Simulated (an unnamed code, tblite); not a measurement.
# Ligand exchange: MgHCl + CHF3S → MgH(SH) + CClF3

Species: MgHCl `[MgH][Cl]`, singlet; CHF3S (trifluoromethanethiol) `FC(F)(F)S`, singlet; MgH(SH), singlet; CClF3 `FC(F)(F)Cl`, singlet. The partners trade Cl for SH: Mg–Cl and C–SH bonds give way to Mg–SH and C–Cl.

Shapes, held fixed at every level: PBE0-D4/def2-TZVP. Programs: unnamed code, tblite 0.8.0. The zero-point and thermal change to 298 K, harmonic and unscaled (PBE0-D4/def2-TZVP), is -3.1 kJ/mol.

```csv
level,kind,ΔH(298 K) (kJ/mol),less CCSD(T)/def2-TZVPP
GFN2-xTB,semi-empirical,+98.3,+21.7
HF/def2-SVP,Hartree–Fock,+90.0,+13.4
r2SCAN-D4/def2-TZVPP,meta-GGA,+77.1,+0.5
PBE0-D4/def2-TZVPP,global hybrid,+74.7,-1.9
wB97M-V/def2-TZVPP,range-separated hybrid,+79.4,+2.8
wB97X-V/def2-TZVPP,range-separated hybrid,+80.3,+3.7
CCSD(T)/def2-SVP,coupled cluster or CI,+78.3,+1.7
CCSD/def2-SVP,coupled cluster or CI,+79.9,+3.3
CCSD(T)/def2-TZVPP,coupled cluster or CI,+76.6,0.0
```

The highest level, CCSD(T)/def2-TZVPP, gives ΔH(298 K) = +76.6 kJ/mol; the levels span +74.7 to +98.3. The column of differences is taken from that level and isn't an error. No measured value is set beside it here. Correlated rows may include outer-core shells of Mg, which these sets cover unevenly.
